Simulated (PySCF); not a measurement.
## `CC[C@H](N)CN`, C$_{4}$H$_{12}$N$_{2}$

Geometry (Å), atoms numbered from 1 in this order:
```xyz
18

C    -2.275    0.177    0.191
C    -0.988   -0.449   -0.321
C     0.246   -0.133    0.533
N     0.496    1.289    0.735
C     1.506   -0.761   -0.063
N     1.903   -0.056   -1.270
H    -2.207    1.276    0.213
H    -2.509   -0.160    1.215
H    -3.133   -0.083   -0.447
H    -0.776   -0.113   -1.351
H    -1.107   -1.545   -0.375
H     0.100   -0.580    1.533
H     0.414    1.771   -0.160
H    -0.210    1.698    1.342
H     2.290   -0.773    0.721
H     1.292   -1.812   -0.321
H     2.357    0.817   -1.007
H     2.594   -0.590   -1.788
```

The calculation used TDDFT CAM-B3LYP/def2-TZVPD excited states, vertical, gas phase in PySCF 2.14.0. Geometry: PBE0-D3(BJ)/def2-SVP.

How strongly do the lowest singlets absorb one photon, and two photons of half the energy?

δ for parallel linear polarisation; σ at the peak of a Lorentzian of half width 0.1 eV, single beam; Ω is circular over linear.
```
state  E (eV)      f  photon λ (nm)  δ (au)  σ (GM)     Ω                                    main
   S1    5.94  0.001            418    20.6    0.27  1.17        HOMO→LUMO 0.67, HOMO→LUMO+1 0.09
   S2    6.27  0.046            395    15.9    0.23  1.47      HOMO−1→LUMO 0.43, HOMO→LUMO+1 0.27
   S3    6.73  0.010            368    26.9    0.45  1.20                        HOMO→LUMO+2 0.85
   S4    7.12  0.013            348    27.5    0.51  1.33    HOMO−1→LUMO+2 0.33, HOMO→LUMO+3 0.21
   S5    7.21  0.026            344    38.9    0.74  0.14      HOMO→LUMO+3 0.38, HOMO→LUMO+1 0.29
   S6    7.32  0.011            339    83.2    1.64  1.42  HOMO−1→LUMO+1 0.32, HOMO−1→LUMO+2 0.19
```

Among these, the strongest one-photon state is S2, the strongest two-photon state S6, with a dipole change of 4.1 D (relaxed, norm of the difference vector).

The PySCF run behind this (18 atoms in its input) needed 97 s on one thread of Arm Neoverse V1. The host was shared with other jobs.
